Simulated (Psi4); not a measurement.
# BH2F (SMILES BF): PBE/6-311+G(d,p) (sweep point 7)

What is the vertical ionisation energy of BH2F at PBE/6-311+G** (sweep point 7)? 

The calculation is run with Psi4 1.11.

### Step 1. The molecule

BH2F has 4 atoms, charge 0, and is taken as a singlet. SMILES: `BF`. The coordinates come from a PBE0-D4/def2-TZVP relaxation.

Bond lengths: B1–F2 1.317 Å, B1–H3 1.197 Å, B1–H4 1.198 Å. Angles: F2–B1–H3 117.8°, F2–B1–H4 117.8°, H3–B1–H4 124.4°.

### Step 2. A single-point energy at PBE/6-311+G(d,p) (sweep point 7)

The input, calc.inp:

```
memory 1600 mb

molecule system {
  0 1
  B     -0.027300    -0.004000    -0.030800
  F      1.061200    -0.296700     0.649900
  H     -1.012500    -0.649100     0.186200
  H      0.034200     0.889600    -0.825600
  symmetry c1
}

set reference rks
set puream true
set scf_type pk
set dft_radial_points 99
set dft_spherical_points 590

e, wfn = energy("pbe/6-311+G**", return_wfn=True)
```

Started as:

```console
$ psi4 calc.inp calc.out -n 1
```

calc.out:

```text
[...]
  Running in c1 symmetry.
[...]
  Nuclear repulsion =   27.175758468175218
[...]
  Multiplicity = 1
[...]
  Nalpha       = 8
  Nbeta        = 8
[...]
    Number of basis functions: 56
[...]
   @RKS iter   1:  -125.73226809476887   -4.05066e-01   7.40647e-03 DIIS/ADIIS
[...]
   @RKS iter   7:  -125.81402740764594   -2.23211e-08   7.22521e-07 DIIS
[...]
    Orbital Energies [Eh]
    ---------------------
    Doubly Occupied:
       1A    -24.277924     2A     -6.566918     3A     -1.131743
       4A     -0.512870     5A     -0.427204     6A     -0.417071
       7A     -0.404398     8A     -0.286280
[...]
  @RKS Final Energy:  -125.81402740764594
   => Energetics <=
    Nuclear Repulsion Energy =             27.1757584681752178
    One-Electron Energy =                -227.1356744529894627
    Two-Electron Energy =                  89.2591907717299335
    DFT Exchange-Correlation Energy =     -15.1133021945616228
    Empirical Dispersion Energy =           0.0000000000000000
    VV10 Nonlocal Energy =                  0.0000000000000000
    Total Energy =                       -125.8140274076459377
[...]
 Multipole Moments:
 ------------------------------------------------------------------------------------
     Multipole            Electronic (a.u.)      Nuclear  (a.u.)        Total (a.u.)
 ------------------------------------------------------------------------------------
 L = 1.  Multiply by 2.5417464519 to convert [e a0] to [Debye]
 Dipole X            :          1.6588410           -1.8791707           -0.2203297
 Dipole Y            :         -0.4462382            0.5054210            0.0591828
 Dipole Z            :          1.0375878           -1.1752995           -0.1377117
 Magnitude           :                                                    0.2664813
[...]
```

Wall time 2.9 s (1 thread of AMD EPYC 9R45 (Zen 5), shared host); peak memory 0.57 GiB.

### Step 3. The doublet cation at the same level

The input, bfh2.dat:

```
memory 1600 mb

molecule m {
  1 2
  B     -0.027300    -0.004000    -0.030800
  F      1.061200    -0.296700     0.649900
  H     -1.012500    -0.649100     0.186200
  H      0.034200     0.889600    -0.825600
  symmetry c1
}

set globals {
  reference uks
  puream true
  scf_type pk
  dft_radial_points 99
  dft_spherical_points 590
  maxiter 150
}

e_tot, wfn = energy('pbe/6-311+G**', return_wfn=True)
print_variables()
```

Started as:

```console
$ psi4 bfh2.dat bfh2.out -n 1
```

bfh2.out:

```text
[...]
  Running in c1 symmetry.
[...]
  Nuclear repulsion =   27.175758468175218
[...]
  Multiplicity = 2
[...]
  Nalpha       = 8
  Nbeta        = 7
[...]
    Number of basis functions: 56
[...]
   @UKS iter   1:  -125.34779096626630   -2.05884e-02   3.21546e-03 DIIS/ADIIS
[...]
   @UKS iter   8:  -125.36883277474641   -3.92723e-09   5.85424e-07 DIIS
[...]
   @S^2 Observed:                7.532583332E-01
[...]
    Orbital Energies [Eh]
    ---------------------
    Alpha Occupied:
       1A    -24.650515     2A     -6.940087     3A     -1.483895
       4A     -0.857427     5A     -0.791465     6A     -0.764831
       7A     -0.748870     8A     -0.662052
    Alpha Virtual:
       9A     -0.399551    10A     -0.220441    11A     -0.197295
      12A     -0.154926    13A     -0.148509    14A     -0.113099
      15A     -0.093555    16A     -0.072576    17A      0.021814
      18A      0.036665    19A      0.046943    20A      0.083090
      21A      0.107315    22A      0.121565    23A      0.145148
      24A      0.178933    25A      0.202817    26A      0.208354
[...]
  @UKS Final Energy:  -125.36883277474641
   => Energetics <=
    Nuclear Repulsion Energy =             27.1757584681752178
    One-Electron Energy =                -221.5407622663341272
    Two-Electron Energy =                  83.7368505600078947
    DFT Exchange-Correlation Energy =     -14.7406795365953922
    Empirical Dispersion Energy =           0.0000000000000000
    VV10 Nonlocal Energy =                  0.0000000000000000
    Total Energy =                       -125.3688327747464086
[...]
 Multipole Moments:
 ------------------------------------------------------------------------------------
     Multipole            Electronic (a.u.)      Nuclear  (a.u.)        Total (a.u.)
 ------------------------------------------------------------------------------------
 L = 1.  Multiply by 2.5417464519 to convert [e a0] to [Debye]
 Dipole X            :          0.5473332           -1.8791707           -1.3318374
 Dipole Y            :         -0.1472268            0.5054210            0.3581942
 Dipole Z            :          0.3423676           -1.1752995           -0.8329319
 Magnitude           :                                                    1.6111702
[...]
```

Wall time 4.5 s (1 thread of AMD EPYC 9R45 (Zen 5), shared host); peak memory 0.57 GiB.

### Step 4. What came out

Level: PBE/6-311+G** (sweep point 7).

```
                                          quantity          value
                        singlet BH2F: total energy  -125.81403 Eh
                       singlet BH2F: dipole moment         0.68 D
                         singlet BH2F: HOMO energy       -7.79 eV
                         singlet BH2F: LUMO energy       -2.32 eV
                       singlet BH2F: HOMO–LUMO gap        5.47 eV
                      doublet cation: total energy  -125.36883 Eh
doublet cation: HOMO energy (highest over α and β)      -18.02 eV
 doublet cation: LUMO energy (lowest over α and β)      -16.49 eV
                              doublet cation: ⟨S²⟩          0.753
vertical ionisation energy (to the doublet cation)      12.114 eV
```

Removing an electron at fixed nuclei costs 12.11 eV (279 kcal/mol). The negative HOMO energy of the first species, 7.79 eV, lies 4.32 eV below that difference.
